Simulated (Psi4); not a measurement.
**CH4MgO (SMILES C[O][MgH]) at HF/cc-pVTZ (sweep point 8)**

Aim: the vertical electron affinity of CH4MgO at HF/cc-pVTZ (sweep point 8), from 2 runs. 

Program for the calculation: Psi4 1.11.

4 further runs of the same task are left out: 2 that didn't finish, 2 set aside as unsound or not needed.

## (1) Starting point

CH4MgO: 7 atoms, total charge 0, spin state singlet. SMILES: `C[O][MgH]`. Geometry: relaxed at PBE0-D4/def2-TZVP.

Bond lengths: C1–O2 1.376 Å, O2–Mg3 1.763 Å, C1–H4 1.100 Å, C1–H5 1.100 Å, C1–H6 1.100 Å, Mg3–H7 1.690 Å. Angles: C1–O2–Mg3 180.0°, O2–C1–H4 111.8°, O2–C1–H5 111.8°, O2–C1–H6 111.8°, O2–Mg3–H7 180.0°, H4–C1–H5 107.0°, H4–C1–H6 107.0°, H5–C1–H6 107.0°.

## (2) The energy at HF/cc-pVTZ (sweep point 8)

Contents of ch4mgo.dat:

```
memory 1600 mb

molecule system {
  0 1
  C     -0.635000     0.951300    -0.089400
  O      0.128300    -0.189100     0.009300
  Mg     1.107300    -1.649800     0.135000
  H     -0.913300     1.167900    -1.131200
  H     -0.101600     1.834300     0.291900
  H     -1.570400     0.867800     0.483200
  H      2.046100    -3.050400     0.255500
  symmetry c1
}

set basis cc-pVTZ
set reference rhf
set puream true
set scf_type pk

energy_value = energy("hf")
```

The run is started by

```bash
$ psi4 ch4mgo.dat ch4mgo.out -n 1
```

ch4mgo.out:

```text
Psi4 1.11 release

   => Loading Basis Set <=

    Name: CC-PVTZ
    Role: ORBITAL
    Keyword: BASIS

         ---------------------------------------------------------
                                   SCF
                              RHF Reference
                        1 Threads,   1525 MiB Core
         ---------------------------------------------------------

  ==> Geometry <==

    Molecular point group: c1
    Full point group: C1

    Geometry (in Angstrom), charge = 0, multiplicity = 1:

       Center              X                  Y                   Z               Mass
    ------------   -----------------  -----------------  -----------------  -----------------
         C           -1.000058137542     1.493218690565    -0.128901812265    12.000000000000
         O           -0.236758137542     0.352818690565    -0.030201812265    15.994914619570
         MG           0.742241862458    -1.107881309435     0.095498187735    23.985041697000
         H           -1.278358137542     1.709818690565    -1.170701812265     1.007825032230
         H           -0.466658137542     2.376218690565     0.252398187735     1.007825032230
         H           -1.935458137542     1.409718690565     0.443698187735     1.007825032230
         H            1.681041862458    -2.508481309435     0.215998187735     1.007825032230

  Running in c1 symmetry.

  Rotational constants: A =      5.34720  B =      0.15281  C =      0.15281 [cm^-1]
  Rotational constants: A = 160305.05950  B =   4581.14193  C =   4581.14042 [MHz]
  Nuclear repulsion =   86.250554313949721

  Charge       = 0
  Multiplicity = 1
  Electrons    = 30
  Nalpha       = 15
  Nbeta        = 15

  ==> Algorithm <==

  SCF Algorithm Type is PK.
  DIIS enabled.
  MOM disabled.
  Fractional occupation disabled.
  Guess Type is SAD.
  Energy threshold   = 1.00e-06
  Density threshold  = 1.00e-06
  Integral threshold = 1.00e-12

  ==> Primary Basis <==

  Basis Set: CC-PVTZ
    Blend: CC-PVTZ
    Number of shells: 56
    Number of basis functions: 150
    Number of Cartesian functions: 169
    Spherical Harmonics?: true
    Max angular momentum: 3

  ==> Integral Setup <==

  Using in-core PK algorithm.
   Calculation information:
      Number of atoms:                   7
      Number of AO shells:              56
      Number of primitives:            156
      Number of atomic orbitals:       169
      Number of basis functions:       150

      Integral cutoff                 1.00e-12
      Number of threads:                 1

  Performing in-core PK
  Using 128266950 doubles for integral storage.
  We computed 1141210 shell quartets total.
  Whereas there are 1274406 unique shell quartets.

  ==> DiskJK: Disk-Based J/K Matrices <==

    J tasked:                  Yes
    K tasked:                  Yes
    wK tasked:                  No
    Memory [MiB]:             1144
    Schwarz Cutoff:          1E-12

  Minimum eigenvalue in the overlap matrix is 4.6512363485E-04.
  Reciprocal condition number of the overlap matrix is 6.6331471866E-05.
    Using symmetric orthogonalization.

  ==> Pre-Iterations <==

  SCF Guess: Superposition of Atomic Densities via on-the-fly atomic UHF (no occupation information).

   -------------------------
    Irrep   Nso     Nmo
   -------------------------
     A        150     150
   -------------------------
    Total     150     150
   -------------------------

  ==> Iterations <==

                        Total Energy        Delta E     RMS |[F,P]|

   @RHF iter SAD:  -313.65631805708460   -3.13656e+02   0.00000e+00
   @RHF iter   1:  -314.58982175618263   -9.33504e-01   3.74924e-03 ADIIS/DIIS
   @RHF iter   2:  -314.66492547699386   -7.51037e-02   2.84710e-03 ADIIS/DIIS
   @RHF iter   3:  -314.72677283487053   -6.18474e-02   2.43111e-04 ADIIS/DIIS
   @RHF iter   4:  -314.72773504866694   -9.62214e-04   6.18835e-05 DIIS
   @RHF iter   5:  -314.72780752489643   -7.24762e-05   1.81349e-05 DIIS
   @RHF iter   6:  -314.72781227241882   -4.74752e-06   2.86706e-06 DIIS
   @RHF iter   7:  -314.72781247534317   -2.02924e-07   3.99208e-07 DIIS
  Energy and wave function converged.

  ==> Post-Iterations <==

    Orbital Energies [Eh]
    ---------------------

    Doubly Occupied:

       1A    -49.014018     2A    -20.486914     3A    -11.246408
       4A     -3.758910     5A     -2.279822     6A     -2.279822
       7A     -2.277865     8A     -1.275135     9A     -0.876771
      10A     -0.588567    11A     -0.584952    12A     -0.584923
      13A     -0.400454    14A     -0.400441    15A     -0.398957

    Virtual:

      16A      0.052061    17A      0.052062    18A      0.053152
      19A      0.100182    20A      0.162522    21A      0.195446
      22A      0.195446    23A      0.239063    24A      0.239447
      25A      0.239455    26A      0.294082    27A      0.318505
      28A      0.318514    29A      0.362467    30A      0.364908
      31A      0.364940    32A      0.443531    33A      0.443562
      34A      0.467103    35A      0.606448    36A      0.649552
      37A      0.649575    38A      0.665275    39A      0.694412
      40A      0.694427    41A      0.702909    42A      0.766736
      43A      0.766741    44A      0.801597    45A      0.811109
      46A      0.910046    47A      0.910208    48A      0.913399
      49A      0.913416    50A      0.940195    51A      0.940202
      52A      0.972055    53A      0.972057    54A      1.002060
      55A      1.002080    56A      1.092619    57A      1.112557
      58A      1.183467    59A      1.191045    60A      1.191081
      61A      1.224474    62A      1.224511    63A      1.296995
      64A      1.297017    65A      1.305952    66A      1.347742
      67A      1.421471    68A      1.421644    69A      1.539445
      70A      1.539470    71A      1.562110    72A      1.628851
      73A      1.653384    74A      1.653447    75A      1.725587
      76A      1.835452    77A      1.990738    78A      2.005562
      79A      2.005637    80A      2.383024    81A      2.383117
      82A      2.576769    83A      2.576893    84A      2.619089
      85A      2.813883    86A      3.062192    87A      3.127326
      88A      3.127372    89A      3.131335    90A      3.192845
      91A      3.230969    92A      3.231002    93A      3.337970
      94A      3.338052    95A      3.493306    96A      3.493383
      97A      3.594309    98A      3.594318    99A      3.652344
     100A      3.722432   101A      3.729499   102A      3.729521
     103A      3.751974   104A      3.791670   105A      3.791676
     106A      3.880432   107A      3.880524   108A      3.915694
     109A      4.026353   110A      4.026456   111A      4.075450
     112A      4.198289   113A      4.203388   114A      4.203410
     115A      4.301319   116A      4.301351   117A      4.359295
     118A      4.359319   119A      4.432969   120A      4.591229
     121A      4.728026   122A      4.740068   123A      4.740101
     124A      4.821133   125A      5.058525   126A      5.058715
     127A      5.223138   128A      5.271277   129A      5.294293
     130A      5.294432   131A      5.411912   132A      5.575375
     133A      5.575451   134A      5.706452   135A      5.732139
     136A      5.770686   137A      5.997924   138A      5.998026
     139A      6.282209   140A      6.282220   141A      6.578001
     142A      6.578113   143A      6.721452   144A      6.984355
     145A      6.984359   146A      7.514722   147A      7.514733
     148A      7.967338   149A     10.690247   150A     13.908567

    Final Occupation by Irrep:
              A
    DOCC [    15 ]
    NA   [    15 ]
    NB   [    15 ]

  @RHF Final Energy:  -314.72781247534317

   => Energetics <=

    Nuclear Repulsion Energy =             86.2505543139497206
    One-Electron Energy =                -609.0488059436713684
    Two-Electron Energy =                 208.0704391543785334
    Total Energy =                       -314.7278124753431712

Computation Completed

Properties will be evaluated at   0.000000,   0.000000,   0.000000 [a0]

Properties computed using the SCF density matrix

 Multipole Moments:

 ------------------------------------------------------------------------------------
     Multipole            Electronic (a.u.)      Nuclear  (a.u.)        Total (a.u.)
 ------------------------------------------------------------------------------------

 L = 1.  Multiply by 2.5417464519 to convert [e a0] to [Debye]
 Dipole X            :          1.8103399           -1.8650541           -0.0547142
 Dipole Y            :         -2.7045641            2.7865159            0.0819518
 Dipole Z            :          0.2340719           -0.2412318           -0.0071599
 Magnitude           :                                                    0.0987978

 ------------------------------------------------------------------------------------

	total time  =         13 seconds =       0.22 minutes

    Psi4 run time: 0:00:13.11
```

Run time: 14 s. Hardware: 1 thread of Intel Xeon at 2.60GHz (Ice Lake), shared host; peak memory 1.5 GiB.

[end of part 1 of 2]
